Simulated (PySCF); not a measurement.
Gas-phase reaction: Al(CH3)2OH + 2 C3H3 (propargyl) + 2 Al(OH)3 = 3 AlOH + 4 C2H4O (ethylene oxide)

Energies from PySCF, thermal terms from the rigid-rotor harmonic-oscillator model, ideal gas at 1 bar. † marks an energy on the PBE0/def2-TZVP geometry and frequencies; other levels use their own. MP2 and CCSD(T) freeze the core. Open shells (unrestricted): C3H3 (propargyl) (multiplicity 2); the rest are closed-shell singlets. B3LYP is the form with VWN-RPA correlation. Al(CH3)2OH, Al(OH)3: computed as isolated molecules; such fragments, hydroxides, amides, oligomers or adducts are transient or little studied in the gas. MP2 isn't extrapolated to the basis-set limit. CCSD(T) isn't extrapolated to the basis-set limit. Warning, large T1 diagnostic: C3H3 (propargyl) (CCSD(T)/def2-SVP†). Warning, spin contamination: C3H3 (propargyl) (CCSD(T)/def2-SVP†, MP2/def2-SVP†, MP2/def2-TZVPP†).

| level | ΔH°(298 K), kJ |
|---|---|
| B3LYP/def2-TZVP† | 862 |
| CCSD(T)/def2-SVP† | 774 |
| M06-2X/def2-TZVP† | 825 |
| MP2/def2-SVP† | ? |
| MP2/def2-TZVPP† | 860 |
| PBE/def2-SVP | 678 |
| PBE/def2-TZVP† | ? |
| PBE0/def2-SVP† | 721 |
| r2SCAN/def2-TZVP† | ? |
| LDA/def2-TZVP† | ? |
| ωB97X-V/def2-TZVP† | 811 |

Problem. Complete the blanks.

Solution. 
- MP2/def2-SVP†, ΔH°(298 K), kJ: 778
- PBE/def2-TZVP†, ΔH°(298 K), kJ: 767
- r2SCAN/def2-TZVP†, ΔH°(298 K), kJ: 926
- LDA/def2-TZVP†, ΔH°(298 K), kJ: 741
